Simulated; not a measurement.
Relaxing Zr2Al3Zn

Computed with an electronic-structure code, DFT PBE, scalar-relativistic, plane waves, PAW. Cutoff 420 eV, Γ-centred k mesh, Gaussian smearing, no spin polarisation in the final step.

Zr2Al3Zn was placed on the sites of a reported ScCo3B2 cell (P6/mmm, No. 191), with Zn in place of Sc, Zr in place of B, Al in place of Co, at a guessed volume.

```yaml
crystal:
  lattice:
    - [5.79762, 0.00000, 0.00000]
    - [-2.89881, 5.02089, 0.00000]
    - [0.00000, 0.00000, 3.53027]
  atoms:
    - { symbol: Zr, position: [0.33333, 0.66667, 0.00000] }
    - { symbol: Zr, position: [0.66667, 0.33333, 0.00000] }
    - { symbol: Al, position: [0.50000, 0.00000, 0.50000] }
    - { symbol: Al, position: [0.50000, 0.50000, 0.50000] }
    - { symbol: Al, position: [0.00000, 0.50000, 0.50000] }
    - { symbol: Zn, position: [0.00000, 0.00000, 0.00000] }
```

Cell and atoms relax at zero pressure; the relaxation can't lower the symmetry of the start. After a coarse first stage the cell is made exact in the group found at 0.06 Å.

The zero of energy is the elements' standard structures at the same level; no fitted shifts are applied.

(1) Describe the relaxed structure.

(2) What are its volume, energy, density and gap?

Results:

(1) It keeps P6/mmm (No. 191), but not the shape of the type it started on. Conventional cell: a = 5.438 Å, c = 4.914 Å. Zr is coordinated by 6 Al at 2.92 Å, 3 Zn at 3.14 Å and 3 Zr at 3.14 Å; around Al lie 4 Al at 2.72 Å and 4 Zr at 2.92 Å; Zn has 6 Zr at 3.14 Å (next Al at 3.66 Å).

```xyz
6
Lattice="5.4380 0.0000 0.0000 -2.7190 4.7094 0.0000 0.0000 0.0000 4.9138" Properties=species:S:1:pos:R:3 pbc="T T T"
Zr    0.0000    3.1396    0.0000
Zr    2.7190    1.5698    0.0000
Al    2.7190    0.0000    2.4569
Al    1.3595    2.3547    2.4569
Al   -1.3595    2.3547    2.4569
Zn    0.0000    0.0000    0.0000
```

(2) The volume per atom is 20.97 Å³, the density is 4.34 g/cm³ and the energy over the elements is -0.06 eV/atom. The gap on the 12×12×8 mesh is 0 eV (a metal).

The final run used a 12×12×8 mesh on its 6-atom cell and 0.10 eV smearing. For metals, differences of a few meV/atom aren't resolved. A structure relaxed within its symmetry needn't be a true minimum. The steps took about 2.2 core-minutes in all.